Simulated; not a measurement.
The input, for the program:

```yaml
crystal:
  periodic: [false, false, false]
  atoms:
    - {symbol: Ge, position_ang: [0.000000, -0.049047, 0.000000]}
    - {symbol: H, position_ang: [0.000000, 1.767348, -3.204572]}
    - {symbol: H, position_ang: [0.000000, 1.767348, 3.204572]}
basis:
  gaussian: {orbitals: aug-cc-pVDZ}
total_charge: 1
magnetization: {spin_polarized: false, initial_magnetization: 1}
correlation: {method: ccsd, electrons: valence}
```

```sh
$ dft run in.yaml --threads 1 --pin off --events-out ev --progress --plain --max-ram 2393MiB
```

The program prints:

```
576 factors; integrals over basis functions are off by at most 7.3e-4 eV
mean field evaluation 1: about -56485.0188 eV, gradient 9.0e0 eV
mean field evaluation 2: about -56485.0188 eV, gradient 9.0e0 eV
mean field evaluation 4: about -56486.2779 eV, gradient 1.8e0 eV
mean field evaluation 8: about -56486.5354 eV, gradient 2.0e-1 eV
mean field evaluation 16: about -56486.5373 eV, gradient 1.1e-4 eV
mean field evaluation 32: about -56486.5368 eV, gradient 1.3e-1 eV
mean field evaluation 64: about -56478.1404 eV, gradient 1.4e1 eV
mean field evaluation 96: about -56485.2471 eV, gradient 2.3e-1 eV
mean field evaluation 128: about -56486.9180 eV, gradient 4.0e0 eV
mean field evaluation 160: about -56486.5171 eV, gradient 7.9e0 eV
...
mean field evaluation 992: about -56491.3869 eV, gradient 2.3e-4 eV
mean field evaluation 1024: about -56491.3781 eV, gradient 4.2e-4 eV
mean field evaluation 1056: about -56491.2942 eV, gradient 2.8e0 eV
mean field evaluation 1088: about -56491.3852 eV, gradient 4.8e-1 eV
mean field evaluation 1120: about -56484.8780 eV, gradient 1.3e-1 eV
mean field evaluation 1152: about -56491.3195 eV, gradient 4.4e-1 eV
mean field evaluation 1184: about -56491.3694 eV, gradient 4.4e-1 eV
mean field evaluation 1216: about -56486.5373 eV, gradient 1.8e-6 eV
determinant -56488.09536217 eV, -2075.8992155534 hartree, with singles and doubles -56492.47173535 eV, -2076.0600443016 hartree
determinant -56486.53734891 eV, -2075.8419596224 hartree, with singles and doubles -56492.60162546 eV, -2076.0648176750 hartree
determinant -56486.02042126 eV, -2075.8229628816 hartree, with singles and doubles -56492.67841851 eV, -2076.0676397675 hartree
determinant -56485.80065877 eV, -2075.8148867591 hartree, with singles and doubles -56491.53026400 eV, -2076.0254458676 hartree
determinant -56485.23138152 eV, -2075.7939662057 hartree, with singles and doubles -56491.51385988 eV, -2076.0248430273 hartree
determinant -56484.86521285 eV, -2075.7805097555 hartree, with singles and doubles -56491.58514019 eV, -2076.0274625304 hartree
determinant -56484.76416190 eV, -2075.7767962014 hartree, with singles and doubles -56491.36628855 eV, -2076.0194198810 hartree
determinant -56484.66439352 eV, -2075.7731297813 hartree, with singles and doubles -56491.71556075 eV, -2076.0322553974 hartree
determinant -56484.35857064 eV, -2075.7618909976 hartree, with singles and doubles -56492.57326854 eV, -2076.0637755772 hartree
determinant -56483.28693729 eV, -2075.7225091985 hartree, with no singles and doubles
determinant -56488.09536217 eV, -2075.8992155534 hartree, with singles and doubles -56492.95259818 eV, -2076.0777156845 hartree
determinant -56486.53734891 eV, -2075.8419596224 hartree, with singles and doubles -56493.09823325 eV, -2076.0830676746 hartree
determinant -56486.02042126 eV, -2075.8229628816 hartree, with singles and doubles -56493.11123858 eV, -2076.0835456117 hartree
determinant -56484.35857064 eV, -2075.7618909976 hartree, with singles and doubles -56493.12681085 eV, -2076.0841178820 hartree
determinant -56485.92788349 eV, -2075.8195621810 hartree, with singles and doubles -56493.08573481 eV, -2076.0826083653 hartree
determinant -56485.92788349 eV, -2075.8195621810 hartree, with singles and doubles -56493.10421664 eV, -2076.0832875602 hartree
unrestricted determinant -56491.39170857 eV, -2076.0203540495 hartree, S^2 1.7602
9 core orbitals not correlated: weight in the atoms' cores, before any rotation towards them, 1.000 or more for the frozen orbitals, at most 0.000 for the correlated occupied ones
reference -56486.53734891 eV, -2075.8419596224 hartree; 8, 7 occupied and 37, 38 virtual orbitals, 576 factors
second order -3.48587343 eV of doubles, -0.92646245 eV of singles
cycle   1  -6.56088391 eV  change    4.3e-7 eV  update   1.1e-6
cycle   2  -6.56088371 eV  change    2.0e-7 eV  update   8.3e-7
WARN: the results are in doubt because among natural orbitals the method converges to other amplitudes
Total energy: -56493.09823262 eV, -2076.0830676515 hartree
In doubt: among natural orbitals the method converges to other amplitudes
```

Ran on 1 thread of Intel Xeon, shared host: 1.9 min wall, 0.22 GiB peak host memory.
